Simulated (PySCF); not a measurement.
PySCF input (M06-2X/def2-TZVPD):

```python
from pyscf import gto, scf, dft

mol = gto.M(
    atom='''
    C    -0.03415619    1.19399997   -0.12080902
    S    -0.02347166   -0.61225806    0.14914978
    H     1.25486952   -0.89535581   -0.19243828
    H    -1.07686297    1.49906130   -0.05446919
    H     0.53441517    1.62178100    0.70286010
    H     0.40044527    1.43812083   -1.08501611
    H    -0.53238339   -1.03147827   -1.03247883
    ''',
    basis='def2-tzvpd',
    charge=1,
    spin=0,
    verbose=4,
)

mf = dft.RKS(mol, xc='m062x').density_fit(auxbasis='def2-universal-jkfit')
mf.grids.level = 4
mf.conv_tol = 1e-9
mf.max_cycle = 100
mf.max_memory = 1500
mf.kernel()
if not mf.converged:
    mf = mf.newton()
    mf.kernel(mf.make_rdm1())
mf.analyze()
```

Output from the last SCF cycle on, cut after MO #107 (the remaining orbitals, populations, charges and dipole follow):

```
Extra cycle  E= -438.984644804205  delta_E= -1.82e-12  |g|= 1.17e-06  |ddm|= 7.84e-06
converged SCF energy = -438.984644804205
**** SCF Summaries ****
Total Energy =                        -438.984644804205004
Nuclear Repulsion Energy =              64.559443534704201
One-electron Energy =                 -724.665259112877948
Two-electron Energy =                  221.121170773968771
Two-electron Coulomb Energy =          253.775984497773493
DFT Exchange-Correlation Energy =      -32.654813723804715
HOMO-LUMO gap [eV] =                    12.082379108932113
**** MO energy ****
MO #1   energy= -90.2294748387437  occ= 2
MO #2   energy= -10.8019538718209  occ= 2
MO #3   energy= -8.58614563136672  occ= 2
MO #4   energy= -6.50452358006947  occ= 2
MO #5   energy= -6.50427002943919  occ= 2
MO #6   energy= -6.50167932361335  occ= 2
MO #7   energy= -1.17111321142068  occ= 2
MO #8   energy= -1.00165145252997  occ= 2
MO #9   energy= -0.801081525434089 occ= 2
MO #10  energy= -0.763689674643491 occ= 2
MO #11  energy= -0.709062691342546 occ= 2
MO #12  energy= -0.70064264744135  occ= 2
MO #13  energy= -0.644676984805788 occ= 2
MO #14  energy= -0.2006577385957   occ= 0
MO #15  energy= -0.193912894721018 occ= 0
MO #16  energy= -0.174502601598356 occ= 0
MO #17  energy= -0.117598462680275 occ= 0
MO #18  energy= -0.116926330922282 occ= 0
MO #19  energy= -0.107544671376183 occ= 0
MO #20  energy= -0.0919633254941341 occ= 0
MO #21  energy= -0.077742115790437 occ= 0
MO #22  energy= -0.0695833093719808 occ= 0
MO #23  energy= -0.0481767570592842 occ= 0
MO #24  energy= -0.0393486289214831 occ= 0
MO #25  energy= -0.0362049335482113 occ= 0
MO #26  energy= 0.000289952881086765 occ= 0
MO #27  energy= 0.0092506423079285 occ= 0
MO #28  energy= 0.0207079828512475 occ= 0
MO #29  energy= 0.0245679491808888 occ= 0
MO #30  energy= 0.038157881490611  occ= 0
MO #31  energy= 0.0528431855267162 occ= 0
MO #32  energy= 0.0656649624295608 occ= 0
MO #33  energy= 0.0758825202053887 occ= 0
MO #34  energy= 0.0849520867562463 occ= 0
MO #35  energy= 0.0854045700923196 occ= 0
MO #36  energy= 0.11690417668086   occ= 0
MO #37  energy= 0.119136736483673  occ= 0
MO #38  energy= 0.12223610732869   occ= 0
MO #39  energy= 0.127094512533864  occ= 0
MO #40  energy= 0.149779570942077  occ= 0
MO #41  energy= 0.159853962405662  occ= 0
MO #42  energy= 0.170902190722719  occ= 0
MO #43  energy= 0.17157432024361   occ= 0
MO #44  energy= 0.181071389292126  occ= 0
MO #45  energy= 0.191709994618495  occ= 0
MO #46  energy= 0.204247997713715  occ= 0
MO #47  energy= 0.205545016148132  occ= 0
MO #48  energy= 0.239808108116633  occ= 0
MO #49  energy= 0.250608561770826  occ= 0
MO #50  energy= 0.269817792932222  occ= 0
MO #51  energy= 0.307727924891195  occ= 0
MO #52  energy= 0.314405370337638  occ= 0
MO #53  energy= 0.333639602511906  occ= 0
MO #54  energy= 0.345434835562021  occ= 0
MO #55  energy= 0.360196353987619  occ= 0
MO #56  energy= 0.40408667072095   occ= 0
MO #57  energy= 0.435948859973243  occ= 0
MO #58  energy= 0.455138504802436  occ= 0
MO #59  energy= 0.476759436320981  occ= 0
MO #60  energy= 0.503614204185747  occ= 0
MO #61  energy= 0.519773791153238  occ= 0
MO #62  energy= 0.541770090219414  occ= 0
MO #63  energy= 0.548827917852963  occ= 0
MO #64  energy= 0.564922830274393  occ= 0
MO #65  energy= 0.572678869747266  occ= 0
MO #66  energy= 0.598380273707868  occ= 0
MO #67  energy= 0.723823752638953  occ= 0
MO #68  energy= 0.724051672366698  occ= 0
MO #69  energy= 0.846653966616625  occ= 0
MO #70  energy= 0.870499816060748  occ= 0
MO #71  energy= 0.877300374672844  occ= 0
MO #72  energy= 1.01468120197845   occ= 0
MO #73  energy= 1.17587698140574   occ= 0
MO #74  energy= 1.19453162466449   occ= 0
MO #75  energy= 1.26477915461877   occ= 0
MO #76  energy= 1.28230254243559   occ= 0
MO #77  energy= 1.354874457803     occ= 0
MO #78  energy= 1.37988937058599   occ= 0
MO #79  energy= 1.42859953119733   occ= 0
MO #80  energy= 1.43123717747567   occ= 0
MO #81  energy= 1.47840724407311   occ= 0
MO #82  energy= 1.5110099372646    occ= 0
MO #83  energy= 1.52000128379593   occ= 0
MO #84  energy= 1.55744553047305   occ= 0
MO #85  energy= 1.56570373118957   occ= 0
MO #86  energy= 1.61251124334013   occ= 0
MO #87  energy= 1.62950651089727   occ= 0
MO #88  energy= 1.63571495537733   occ= 0
MO #89  energy= 1.70263461820761   occ= 0
MO #90  energy= 1.76679610501195   occ= 0
MO #91  energy= 1.77140665467577   occ= 0
MO #92  energy= 1.84930234544463   occ= 0
MO #93  energy= 1.8503784524739    occ= 0
MO #94  energy= 1.9082155812982    occ= 0
MO #95  energy= 1.97974090250802   occ= 0
MO #96  energy= 1.99412459449399   occ= 0
MO #97  energy= 2.05731598324093   occ= 0
MO #98  energy= 2.1124146512431    occ= 0
MO #99  energy= 2.13094710188988   occ= 0
MO #100 energy= 2.21380544079749   occ= 0
MO #101 energy= 2.21929107245773   occ= 0
MO #102 energy= 2.35816938402539   occ= 0
MO #103 energy= 2.39401736340282   occ= 0
MO #104 energy= 2.44594598947837   occ= 0
MO #105 energy= 2.4503228849944    occ= 0
MO #106 energy= 2.57008777798029   occ= 0
MO #107 energy= 2.62525976489351   occ= 0
```
